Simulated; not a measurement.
# C2H3Cl: active-space calculation, by script

A script is to give an active-space calculation; the system is C2H3Cl. SMILES: C=CCl.

All numbers are computed with an electronic-structure code, driven from Python. Level of theory: SC-NEVPT2/cc-pVDZ.

## 1. Starting point

Bond lengths: C1–C2 1.283 Å, C2–Cl3 1.696 Å, C1–H4 1.042 Å, C1–H5 1.140 Å, C2–H6 1.097 Å. Angles: C1–C2–Cl3 120.3°, C1–C2–H6 125.4°, Cl3–C2–H6 114.3°, C2–C1–H4 124.9°, C2–C1–H5 120.8°, H4–C1–H5 114.3°.

No structure file is read: the coordinates are typed or built in the script.

## 2. The script

The input, cas_c2h3cl.py:

```python
"""Active-space calculation on C2H3Cl."""

import warnings

import dft as az

warnings.simplefilter("ignore", az.DeckWarning)

mol = (
    az.Crystal.molecule()
    .atom("C", [-0.4319, 0.1575, -0.5231])
    .atom("C", [0.3829, -0.0185, 0.4527])
    .atom("Cl", [0.8608, -1.5834, 0.8979])
    .atom("H", [-0.8373, -0.6047, -1.107])
    .atom("H", [-0.776, 1.2048, -0.8143])
    .atom("H", [0.8434, 0.7803, 1.0476])
)

calculation = (
    mol.calculation()
    .basis(gaussian="cc-pVDZ")
    .correlation(active_electrons=4, active_orbitals=4)
)
for method in ["sc_nevpt2"]:
    report = (calculation if method is None else calculation.correlation(method)).run(threads=1).report
    space = report["configurations"]
    state = space["states"][0]
    print(method or "casscf", f"total {report['free_energy_ev'] / 27.211386246:.6f} Ha, active-space state {state['energy']['hartree']:.6f} Ha, mean field {report['reference_energy_ev'] / 27.211386246:.6f} Ha")
    print("  determinants", state["n_determinants"], " natural occupations", [round(n, 3) for n in space["natural_occupations"]])
print("effectively unpaired electrons, sum of min(n, 2 - n):", round(sum(min(n, 2 - n) for n in space["natural_occupations"]), 3))
```

## 3. What the engine is handed

The engine receives this input:

```yaml
crystal:
  periodic: [false, false, false]
  atoms:
    - { symbol: C, position_ang: [-0.4319, 0.1575, -0.5231] }
    - { symbol: C, position_ang: [0.3829, -0.0185, 0.4527] }
    - { symbol: Cl, position_ang: [0.8608, -1.5834, 0.8979] }
    - { symbol: H, position_ang: [-0.8373, -0.6047, -1.107] }
    - { symbol: H, position_ang: [-0.776, 1.2048, -0.8143] }
    - { symbol: H, position_ang: [0.8434, 0.7803, 1.0476] }
basis:
  gaussian:
    orbitals: cc-pVDZ
correlation:
  method: sc_nevpt2
  active_space:
    window:
      electrons: 4
      orbitals: 4
```

## 4. Running it

On the command line:

```sh
$ python cas_c2h3cl.py
```

The log of the run:

```text
RunWarning: the results are in doubt because another end's mean lies 0.173 eV lower, and its corrected mean 0.169 eV higher
sc_nevpt2 total -537.356152 Ha, active-space state -536.999370 Ha, mean field -536.955402 Ha
  determinants 36  natural occupations [1.978, 1.929, 0.071, 0.022]
effectively unpaired electrons, sum of min(n, 2 - n): 0.186
```

(Warnings from the package without file and line.)

It took 2 s on 1 thread of Arm Neoverse V2, shared host; peak memory 0.17 GiB.

## 5. Size and end state of the run

The report of the run holds:

| item | value |
| --- | --- |
| SCF cycles in all | 11 |
| orbitals | 61 |
| total energy (eV) | -14622.20580 |

## 6. Summary of results

| quantity | value |
| --- | --- |
| total energy | -14622.2058 eV |
| natural occupations | 1.978, 1.929, 0.071, 0.022 |

**Reading.** The natural occupations stay near whole numbers, so one determinant describes the state well. Reading the output:
- The geometry is a force-field or estimated start, not a minimum of this method, and the basis set is short of its limit. The active space starts as a window about the frontier orbitals and is then optimised, not chosen by chemistry.
- A lower CASSCF solution was found and passed over, so the printed active-space state isn't the lowest.
